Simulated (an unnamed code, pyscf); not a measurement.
`[F][BH][F]` + `[FH]` -> `[F][BH][F]` + `[FH]`, a four-centre exchange on the singlet surface: B–H, F–H broken, B–H, F–H formed. PySCF, gas phase, ωB97X-D3(BJ)/def2-SVP geometries. Wave-function energies: unnamed code, frozen core, RHF or UHF references. In kJ/mol, from the separated reactants.

Cost: rough CPU time of the saddle's run relative to CCSD(T)/cc-pV(D+d)Z, from one job on a shared machine, with the HF step and its search for lower states.

```
level                      barrier  reaction energy  cost
----------------------  ----------  ---------------  ----
PBE0-D3(BJ)/def2-TZVP       293.46             0.00     –
B3LYP-D3(BJ)/def2-TZVP      301.06             0.00     –
CCSD(T)/cc-pV(D+d)Z         325.51             0.00     1
CCSDT(Q)/cc-pV(D+d)Z    (withheld)             0.00   200
CCSD(T)/cc-pV(T+d)Z         327.30             0.00    11
CCSD(T)/cc-pV(Q+d)Z     (withheld)             0.00     –
```

Problem. What belongs in the gaps?

Solution. 
- CCSDT(Q)/cc-pV(D+d)Z, barrier: 323.53
- CCSD(T)/cc-pV(Q+d)Z, barrier: 327.60

In cc-pV(D+d)Z, going from CCSD(T) to CCSDT(Q) shifts the barrier by -1.98 and the reaction energy by 0.00 kJ/mol. With HF in the quadruple-zeta basis and the correlation energy extrapolated as X⁻³ from X = 3, 4, CCSD(T) gives 326.46 and 0.00; adding the double-zeta shift gives ΔE‡ = 324.48 and ΔE = 0.00 kJ/mol, without core correlation, relativity or geometry relaxation at these levels. Another saddle between the same species, by other bonds, lies lower (71.83 kJ/mol against 309.11 kJ/mol at ωB97M-D3(BJ)).
